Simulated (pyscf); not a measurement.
Hydrogen abstraction: H₃C–B(CH₃)–CH₃ + H atom (H•) → •H₂C–B(CH₃)–CH₃ + hydrogen (H₂)

Gas phase, doublet surface, charge 0. Bonds broken: C1–H5. Bonds formed: H5–H14. Structures and frequencies: ωB97X-D3(BJ)/def2-SVP in PySCF.

Transition state (Å):

```xyz
14

C     -1.4732    -1.8096     0.7960
B     -0.8307    -0.4029     0.5519
C     -0.1239     0.3601     1.7409
C     -0.8212     0.2112    -0.9039
H     -0.4122    -2.5545     0.6273
H     -1.7695    -2.0950     1.8152
H     -2.1437    -2.2297     0.0329
H     -0.4980     0.0980     2.7429
H     -0.1307     1.4555     1.6200
H      0.9422     0.0574     1.7084
H     -0.9053    -0.5353    -1.7097
H      0.0401     0.8702    -1.0993
H     -1.7224     0.8527    -0.9735
H      0.3112    -3.2178     0.5284
```

One imaginary mode, 1425i cm⁻¹; descent along it reached the two sides named.

```csv
bond,change,reactant side (Å),saddle,product side
C1–H5,breaks,1.109,1.307,3.1
H5–H14,forms,3.3,0.986,0.760
```

Electronic energies relative to the separated reactants (eV):

```tsv
level	barrier	reaction energy	reverse barrier
ωB97X-D3(BJ)/def2-TZVP	0.36	-0.25	0.61
PBE/def2-TZVP	0.12	-0.23	0.35
r²SCAN/def2-TZVP	0.07	-0.40	0.47
B3LYP-D3(BJ)/def2-TZVP	0.12	-0.41	0.53
PBE0-D3(BJ)/def2-TZVP	0.23	-0.22	0.44
M06-2X/def2-TZVP	0.40	-0.32	0.72
ωB97M-D3(BJ)/def2-TZVP	0.35	-0.27	0.62
HF/def2-TZVP	0.83	-0.34	1.17
```

With ωB97M-D3(BJ)/def2-TZVP energies and thermal terms (ideal gas, 1 atm, RRHO with modes under 100 cm⁻¹ raised to 100, one conformer, R ln 2 for chiral ones without a mode under 150 cm⁻¹), in eV:

```
T (K)   ΔH‡   ΔG‡     ΔH     ΔG
-----  ----  ----  -----  -----
298    0.24  0.55  -0.32  -0.34
600    0.23  0.87  -0.31  -0.37
900    0.22  1.20  -0.32  -0.40
1200   0.22  1.52  -0.34  -0.43
```

This is the saddle that the search found; another between the same sides may lie lower. The angle at the transferred H is 172°.
